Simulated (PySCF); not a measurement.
# NH3: NMR shifts at several levels of theory, part 2 of 2

PySCF 2.14.0. Atoms count from 0. The steps go on from the part before.

## 8. NMR shieldings: LC-wPBE/pcseg-1

The job: settings as JSON, then the geometry in Å.

```
{"job": {"kind": "nmr", "xc": "LC-wPBE", "basis": "pcseg-1", "pop": false}, "charge": 0, "multiplicity": 1}
N      0.005567     0.002694     0.269341
H      0.924501    -0.196064    -0.106804
H     -0.630350    -0.700539    -0.086466
H     -0.289484     0.898682    -0.098925
```

Method: GIAO LC-wPBE/pcseg-1 NMR shielding, non-relativistic, gas phase.

The program printed:

```text
coarse grid: 2928 points
cycle   1  E = -56.4898416057  dE = -1.282e-01  |g| = 2.956e-01  |ddm| = 1.516e+00
cycle   2  E = -56.5007707744  dE = -1.093e-02  |g| = 2.142e-01  |ddm| = 3.199e-01
cycle   3  E = -56.5097569070  dE = -8.986e-03  |g| = 2.258e-02  |ddm| = 1.354e-01
cycle   4  E = -56.5098731219  dE = -1.162e-04  |g| = 3.552e-03  |ddm| = 1.576e-02
cycle   5  E = -56.5098784280  dE = -5.306e-06  |g| = 3.255e-04  |ddm| = 5.157e-03
final grid: 27112 points
cycle   6  E = -56.5135469434  dE = -7.658e-06  |g| = 4.146e-03  |ddm| = 7.674e-03
cycle   7  E = -56.5135483295  dE = -1.386e-06  |g| = 3.633e-03  |ddm| = 4.736e-03
cycle   8  E = -56.5135509964  dE = -2.667e-06  |g| = 1.251e-04  |ddm| = 2.112e-03
cycle   9  E = -56.5135510081  dE = -1.172e-08  |g| = 2.693e-05  |ddm| = 2.645e-04
cycle  10  E = -56.5135510092  dE = -1.027e-09  |g| = 7.678e-06  |ddm| = 1.128e-04
cycle  11  E = -56.5135510092  dE = -7.023e-11  |g| = 1.415e-06  |ddm| = 3.463e-05
converged SCF energy = -56.5135510092

GIAO shielding tensors (ppm)
atom      isotropic    diamagn.    paramagn.     s11        s22        s33       span
  0 N      273.001     312.704     -39.702    240.599    289.193    289.212     48.613
  1 H       31.888      30.931       0.956     26.065     26.988     42.609     16.544
  2 H       31.884      30.932       0.953     26.064     26.985     42.605     16.541
  3 H       31.885      30.930       0.955     26.065     26.985     42.606     16.541
```

Wall time 0.7 s (1 thread of Intel Xeon at 2.30GHz, shared host).

This run: δ N0 0.0, H1 0.03 ppm (means over like atoms).

## 9. NMR shieldings: HSE06/pcseg-1

The job: settings as JSON, then the geometry in Å.

```
{"job": {"kind": "nmr", "xc": "HSE06", "basis": "pcseg-1", "pop": false}, "charge": 0, "multiplicity": 1}
N      0.005567     0.002694     0.269341
H      0.924501    -0.196064    -0.106804
H     -0.630350    -0.700539    -0.086466
H     -0.289484     0.898682    -0.098925
```

Method: GIAO HSE06/pcseg-1 NMR shielding, non-relativistic, gas phase.

The program printed:

```text
coarse grid: 2928 points
cycle   1  E = -56.4496391678  dE = -7.882e-02  |g| = 3.536e-01  |ddm| = 1.535e+00
cycle   2  E = -56.4314379918  dE =  1.820e-02  |g| = 4.577e-01  |ddm| = 5.462e-01
cycle   3  E = -56.4768386087  dE = -4.540e-02  |g| = 1.736e-02  |ddm| = 3.174e-01
cycle   4  E = -56.4769037884  dE = -6.518e-05  |g| = 1.592e-03  |ddm| = 1.314e-02
cycle   5  E = -56.4769042676  dE = -4.791e-07  |g| = 1.655e-04  |ddm| = 1.302e-03
final grid: 27112 points
cycle   6  E = -56.4796338919  dE = -2.972e-06  |g| = 5.121e-03  |ddm| = 9.222e-03
cycle   7  E = -56.4796317672  dE =  2.125e-06  |g| = 6.969e-03  |ddm| = 7.892e-03
cycle   8  E = -56.4796402412  dE = -8.474e-06  |g| = 5.449e-05  |ddm| = 4.530e-03
cycle   9  E = -56.4796402418  dE = -6.411e-10  |g| = 1.342e-05  |ddm| = 4.203e-05
converged SCF energy = -56.4796402418

GIAO shielding tensors (ppm)
atom      isotropic    diamagn.    paramagn.     s11        s22        s33       span
  0 N      270.572     312.406     -41.835    236.483    287.606    287.625     51.142
  1 H       31.950      30.870       1.080     26.211     27.030     42.609     16.398
  2 H       31.947      30.870       1.077     26.209     27.027     42.604     16.395
  3 H       31.948      30.869       1.079     26.210     27.027     42.606     16.396
```

It took 0.77 s on 1 thread of Intel Xeon at 2.30GHz, shared host.

Key values: δ N0 0.0, H1 -0.08 ppm (means over like atoms).

## 10. Nuclear shieldings: revPBE/pcseg-1

The job: settings as JSON, then the geometry in Å.

```
{"job": {"kind": "nmr", "xc": "revPBE", "basis": "pcseg-1", "pop": false}, "charge": 0, "multiplicity": 1}
N      0.005567     0.002694     0.269341
H      0.924501    -0.196064    -0.106804
H     -0.630350    -0.700539    -0.086466
H     -0.289484     0.898682    -0.098925
```

With the program's defaults for keys left out, this is: GIAO revPBE/pcseg-1 NMR shielding, non-relativistic, gas phase.

The program printed:

```text
coarse grid: 2928 points
cycle   1  E = -56.4847553053  dE = -5.368e-02  |g| = 4.242e-01  |ddm| = 1.560e+00
cycle   2  E = -56.4146962605  dE =  7.006e-02  |g| = 6.999e-01  |ddm| = 8.207e-01
cycle   3  E = -56.5242683884  dE = -1.096e-01  |g| = 2.080e-02  |ddm| = 5.298e-01
cycle   4  E = -56.5243638898  dE = -9.550e-05  |g| = 2.716e-03  |ddm| = 2.028e-02
cycle   5  E = -56.5243653565  dE = -1.467e-06  |g| = 3.708e-04  |ddm| = 2.244e-03
final grid: 27112 points
cycle   6  E = -56.5254075820  dE = -3.476e-06  |g| = 8.567e-03  |ddm| = 1.269e-02
cycle   7  E = -56.5253788502  dE =  2.873e-05  |g| = 1.446e-02  |ddm| = 1.553e-02
cycle   8  E = -56.5254231702  dE = -4.432e-05  |g| = 1.278e-04  |ddm| = 9.820e-03
cycle   9  E = -56.5254231736  dE = -3.390e-09  |g| = 1.084e-05  |ddm| = 1.182e-04
cycle  10  E = -56.5254231737  dE = -2.802e-11  |g| = 1.266e-06  |ddm| = 1.083e-05
converged SCF energy = -56.5254231737

GIAO shielding tensors (ppm)
atom      isotropic    diamagn.    paramagn.     s11        s22        s33       span
  0 N      267.745     310.837     -43.092    231.900    285.658    285.677     53.778
  1 H       32.175      30.933       1.242     26.589     27.446     42.490     15.901
  2 H       32.172      30.933       1.239     26.588     27.443     42.486     15.898
  3 H       32.173      30.932       1.241     26.589     27.443     42.487     15.898
```

Run time: 0.53 s. Hardware: 1 thread of Intel Xeon at 2.30GHz, shared host.

In short: δ N0 0.0, H1 -0.27 ppm (means over like atoms).

## 11. Shielding tensors: OLYP/pcseg-1

The job: settings as JSON, then the geometry in Å.

```
{"job": {"kind": "nmr", "xc": "OLYP", "basis": "pcseg-1", "pop": false}, "charge": 0, "multiplicity": 1}
N      0.005567     0.002694     0.269341
H      0.924501    -0.196064    -0.106804
H     -0.630350    -0.700539    -0.086466
H     -0.289484     0.898682    -0.098925
```

Level: GIAO OLYP/pcseg-1 NMR shielding, non-relativistic, gas phase.

The program printed:

```text
coarse grid: 2928 points
cycle   1  E = -56.4807465596  dE = -5.462e-02  |g| = 4.314e-01  |ddm| = 1.564e+00
cycle   2  E = -56.4079473371  dE =  7.280e-02  |g| = 7.093e-01  |ddm| = 8.881e-01
cycle   3  E = -56.5220873741  dE = -1.141e-01  |g| = 2.043e-02  |ddm| = 5.765e-01
cycle   4  E = -56.5221797557  dE = -9.238e-05  |g| = 2.985e-03  |ddm| = 2.163e-02
cycle   5  E = -56.5221815718  dE = -1.816e-06  |g| = 3.982e-04  |ddm| = 2.436e-03
final grid: 27112 points
cycle   6  E = -56.5204812703  dE = -1.339e-05  |g| = 6.120e-03  |ddm| = 1.546e-02
cycle   7  E = -56.5204671809  dE =  1.409e-05  |g| = 1.019e-02  |ddm| = 1.198e-02
cycle   8  E = -56.5204895599  dE = -2.238e-05  |g| = 2.262e-04  |ddm| = 7.293e-03
cycle   9  E = -56.5204895708  dE = -1.085e-08  |g| = 1.990e-05  |ddm| = 2.097e-04
cycle  10  E = -56.5204895709  dE = -9.172e-11  |g| = 1.222e-06  |ddm| = 1.744e-05
converged SCF energy = -56.5204895709

GIAO shielding tensors (ppm)
atom      isotropic    diamagn.    paramagn.     s11        s22        s33       span
  0 N      268.294     310.108     -41.814    232.134    286.364    286.384     54.250
  1 H       32.135      30.886       1.249     26.538     27.363     42.503     15.965
  2 H       32.132      30.886       1.246     26.537     27.360     42.499     15.962
  3 H       32.133      30.885       1.248     26.538     27.360     42.500     15.962
```

Run time: 0.46 s. Hardware: 1 thread of Intel Xeon at 2.30GHz, shared host.

In short: δ N0 0.0, H1 -0.23 ppm (means over like atoms).

## 12. NMR shieldings: HCTH407/pcseg-1

The job: settings as JSON, then the geometry in Å.

```
{"job": {"kind": "nmr", "xc": "HCTH407", "basis": "pcseg-1", "pop": false}, "charge": 0, "multiplicity": 1}
N      0.005567     0.002694     0.269341
H      0.924501    -0.196064    -0.106804
H     -0.630350    -0.700539    -0.086466
H     -0.289484     0.898682    -0.098925
```

With the program's defaults for keys left out, this is: GIAO HCTH407/pcseg-1 NMR shielding, non-relativistic, gas phase.

The program printed:

```text
coarse grid: 2928 points
cycle   1  E = -56.5015096347  dE = -5.511e-02  |g| = 4.480e-01  |ddm| = 1.568e+00
cycle   2  E = -56.4296577318  dE =  7.185e-02  |g| = 7.173e-01  |ddm| = 8.489e-01
cycle   3  E = -56.5455307948  dE = -1.159e-01  |g| = 1.980e-02  |ddm| = 5.449e-01
cycle   4  E = -56.5456181105  dE = -8.732e-05  |g| = 2.928e-03  |ddm| = 2.028e-02
cycle   5  E = -56.5456198448  dE = -1.734e-06  |g| = 3.966e-04  |ddm| = 2.262e-03
final grid: 27112 points
cycle   6  E = -56.5467783398  dE = -1.827e-05  |g| = 3.054e-03  |ddm| = 1.573e-02
cycle   7  E = -56.5467753315  dE =  3.008e-06  |g| = 4.871e-03  |ddm| = 5.462e-03
cycle   8  E = -56.5467804215  dE = -5.090e-06  |g| = 2.101e-04  |ddm| = 3.407e-03
cycle   9  E = -56.5467804306  dE = -9.113e-09  |g| = 2.196e-05  |ddm| = 1.749e-04
cycle  10  E = -56.5467804308  dE = -1.079e-10  |g| = 1.437e-06  |ddm| = 1.886e-05
converged SCF energy = -56.5467804308

GIAO shielding tensors (ppm)
atom      isotropic    diamagn.    paramagn.     s11        s22        s33       span
  0 N      268.054     310.929     -42.875    232.649    285.747    285.765     53.117
  1 H       32.055      30.898       1.157     26.437     27.287     42.442     16.005
  2 H       32.052      30.899       1.153     26.436     27.284     42.437     16.002
  3 H       32.053      30.898       1.155     26.436     27.284     42.439     16.002
```

Run time: 0.55 s. Hardware: 1 thread of Intel Xeon at 2.30GHz, shared host.

In short: δ N0 0.0, H1 -0.22 ppm (means over like atoms).

## 13. Nuclear shieldings: wB97X/pcseg-1

The job: settings as JSON, then the geometry in Å.

```
{"job": {"kind": "nmr", "xc": "wB97X", "basis": "pcseg-1", "pop": false}, "charge": 0, "multiplicity": 1}
N      0.005567     0.002694     0.269341
H      0.924501    -0.196064    -0.106804
H     -0.630350    -0.700539    -0.086466
H     -0.289484     0.898682    -0.098925
```

With the program's defaults for keys left out, this is: GIAO wB97X/pcseg-1 NMR shielding, non-relativistic, gas phase.

The program printed:

```text
coarse grid: 2928 points
cycle   1  E = -56.5038758845  dE = -1.256e-01  |g| = 2.881e-01  |ddm| = 1.521e+00
cycle   2  E = -56.5135230566  dE = -9.647e-03  |g| = 2.175e-01  |ddm| = 3.167e-01
cycle   3  E = -56.5229698827  dE = -9.447e-03  |g| = 2.076e-02  |ddm| = 1.386e-01
cycle   4  E = -56.5230689086  dE = -9.903e-05  |g| = 3.313e-03  |ddm| = 1.394e-02
cycle   5  E = -56.5230731100  dE = -4.201e-06  |g| = 2.287e-04  |ddm| = 4.218e-03
final grid: 27112 points
cycle   6  E = -56.5267472473  dE = -1.175e-05  |g| = 2.624e-03  |ddm| = 7.572e-03
cycle   7  E = -56.5267479587  dE = -7.114e-07  |g| = 2.362e-03  |ddm| = 3.301e-03
cycle   8  E = -56.5267490652  dE = -1.107e-06  |g| = 1.565e-04  |ddm| = 1.362e-03
cycle   9  E = -56.5267490900  dE = -2.472e-08  |g| = 3.815e-05  |ddm| = 4.558e-04
cycle  10  E = -56.5267490923  dE = -2.376e-09  |g| = 6.794e-06  |ddm| = 2.129e-04
cycle  11  E = -56.5267490924  dE = -5.183e-11  |g| = 8.962e-07  |ddm| = 3.387e-05
converged SCF energy = -56.5267490924

GIAO shielding tensors (ppm)
atom      isotropic    diamagn.    paramagn.     s11        s22        s33       span
  0 N      271.855     312.470     -40.615    238.935    288.308    288.323     49.388
  1 H       31.958      30.972       0.986     26.175     27.065     42.634     16.460
  2 H       31.955      30.973       0.983     26.174     27.062     42.630     16.457
  3 H       31.956      30.971       0.985     26.174     27.062     42.631     16.457
```

It took 0.63 s on 1 thread of Intel Xeon at 2.30GHz, shared host.

Key values: δ N0 0.0, H1 0.01 ppm (means over like atoms).

## 14. Run by run: NMR shifts

Isotropic shieldings (ppm), means over like atoms, with basis size and wall time:

| run | H1 | N0 | functions | time |
| --- | --- | --- | --- | --- |
| mPW1PW91/pcseg-1 | 31.96 | 269.7 | 29 | 0.36 s |
| WP04/pcseg-1 | 31.94 | 255.2 | 29 | 0.5 s |
| B97-2/pcseg-1 | 32.02 | 268.2 | 29 | 0.41 s |
| BHandHLYP/pcseg-1 | 31.90 | 270.6 | 29 | 0.41 s |
| CAM-B3LYP/pcseg-1 | 31.91 | 272.4 | 29 | 0.47 s |
| wB97X-D/pcseg-1 | 31.96 | 269.7 | 29 | 0.55 s |
| LC-wPBE/pcseg-1 | 31.89 | 273.0 | 29 | 0.7 s |
| HSE06/pcseg-1 | 31.95 | 270.6 | 29 | 0.77 s |
| revPBE/pcseg-1 | 32.17 | 267.7 | 29 | 0.53 s |
| OLYP/pcseg-1 | 32.13 | 268.3 | 29 | 0.46 s |
| HCTH407/pcseg-1 | 32.05 | 268.1 | 29 | 0.55 s |
| wB97X/pcseg-1 | 31.96 | 271.9 | 29 | 0.63 s |

## 15. What came out

This closing draws on all 2 parts.

| quantity | value |
| --- | --- |
| ¹H shifts against TMS (mPW1PW91/pcseg-1, means over atoms taken as alike) | -0.05 ppm |
| shieldings of N (mPW1PW91/pcseg-1) | N0 269.7 ppm |
| range of the shielding of N0 | 255.2 to 273.0 ppm |

In words: Single values in the summary come from the first run of each kind that ended normally (mPW1PW91/pcseg-1), which need not be the best level. At mPW1PW91/pcseg-1: The largest span, 51 ppm, is at N0, where the paramagnetic term is -43 ppm. Across the 12 runs the shielding of N0 moves most, between 255.2 (WP04/pcseg-1) and 273.0 ppm (LC-wPBE/pcseg-1).
